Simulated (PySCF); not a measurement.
Results of PBE0 in PySCF (GTH pseudopotentials, Gaussian basis, DZ basis) for 3C-SiC.

The same calculation (at the measured cell, 10.346 Å³/atom) with different numerical settings:

```tsv
run	k mesh	gap on the mesh (eV)	total energy (eV/atom)
1	2×2×2	3.042	-129.9791
2	3×3×3	4.334	-130.8790
3	4×4×4	2.946	-131.0400
```

In the column total energy (eV/atom) the first row differs from the last by +1.0609 and the next to last by +0.1610.

The gap is taken only between k-points of the mesh, all Γ-centred. The 2×2×2 and 4×4×4 meshes hold the X point, where their lowest empty level lies; the 3×3×3 mesh misses it, so its gap is far too large.

The last row is no converged limit: the total energy still changes with the k mesh, and the small DZ basis stays fixed.
